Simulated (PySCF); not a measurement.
# PBE0/def2-TZVPP run of NOF (nitrosyl fluoride)

Aim: the energy change on altering one bond length of NOF (nitrosyl fluoride) at PBE0/def2-TZVPP, from 2 runs. The job is set up through a Python script.

The results are computed with PySCF 2.14.0.

5 further runs of the same task are left out: 5 set aside as unsound or not needed. Runs told in other sessions of the task aren't counted.

## (1) The molecule

NOF: 3 atoms, total charge 0, spin state singlet. SMILES: `O=NF`. The coordinates come from a GFN2-xTB relaxation.

Bond lengths: O1–N2 1.139 Å, N2–F3 1.492 Å. Angles: O1–N2–F3 111.3°.

## (2) The energy at PBE0/def2-TZVPP

Contents of run.py:

```python
# nitrosyl fluoride
from pyscf import gto, dft

system = gto.Mole()
system.atom = '''
O      1.665302     0.459336     0.967256
N      0.278300    -0.910168     0.054972
F     -1.943621     0.450851    -1.022247
'''
system.unit = 'bohr'
system.basis = 'def2-tzvpp'
system.spin = 0
system.max_memory = 1860
system.verbose = 3
system.build()

mf = dft.RKS(system)
mf.xc = 'pbe0'
mf.grids.level = 5
mf.conv_tol = 1e-10
mf.kernel()
if not mf.converged:
    mf = mf.newton().run(mf.mo_coeff, mf.mo_occ)

etot = mf.e_tot
print('E(%s) = %.9f' % ('PBE0', etot))
```

Launch:

```bash
OMP_NUM_THREADS=1 python run.py
```

The program printed:

```text
converged SCF energy = -229.580855591615
E(PBE0) = -229.580855592
```

Run time: 8.1 s. Hardware: 1 thread of Arm Neoverse V2, shared host; peak memory 0.44 GiB.

## (3) The distorted shape at the same level

Contents of start.xyz:

```xyz
3
FNO
O      1.821834    -0.333083     0.967863
N      1.087864    -1.057793     0.485103
F     -1.028520     0.238580    -0.540950
```

Contents of calc.py:

```python
from pyscf import gto, dft

molecule = gto.M(
    atom='start.xyz',
    basis='def2-tzvpp',
    max_memory=1860,
    charge=0,
    verbose=3,
    spin=0,
)

ks = dft.RKS(molecule, xc='pbe0')
ks.conv_tol = 1e-10
ks.grids.level = 5
ks.kernel()
if not ks.converged:
    ks = ks.newton().run(ks.mo_coeff, ks.mo_occ)

e_tot = ks.e_tot
print('E = %.10f Eh' % e_tot)
```

Launch:

```bash
OMP_NUM_THREADS=1 python calc.py
```

The program printed:

```text
converged SCF energy = -229.479628775037
E = -229.4796287750 Eh
```

It took 15 s on 1 thread of Arm Neoverse V2, shared host; peak memory 0.44 GiB.

## (4) Summary of results

At PBE0/def2-TZVPP:

| quantity | value |
| --- | --- |
| first shape: total energy | -229.58086 Eh |
| first shape: dipole moment | 1.40 D |
| first shape: HOMO energy | -9.81 eV |
| first shape: LUMO energy | -3.39 eV |
| first shape: HOMO–LUMO gap | 6.42 eV |
| distorted shape: total energy | -229.47963 Eh |
| distorted shape: dipole moment | 6.64 D |
| distorted shape: HOMO energy | -8.12 eV |
| distorted shape: LUMO energy | -5.74 eV |
| distorted shape: HOMO–LUMO gap | 2.38 eV |
| energy change with the N2–F3 bond stretched from 1.492 to 2.686 Å | 2.755 eV |

What this shows: One bond (distorted shape) is far stretched, which a spin-restricted single reference describes badly; a broken-symmetry solution may lie lower. With the N2–F3 bond stretched from 1.492 to 2.686 Å the energy rises by 2.75 eV (64 kcal/mol). The first shape isn't relaxed at this level, so the change isn't measured from a minimum. A restricted reference can't describe the breaking bond well at this length. Mulliken charges (first shape) run from -0.21 on F3 to +0.26 on N2. Mulliken charges (distorted shape) run from -0.48 on F3 to +0.36 on N2; they depend strongly on the basis.
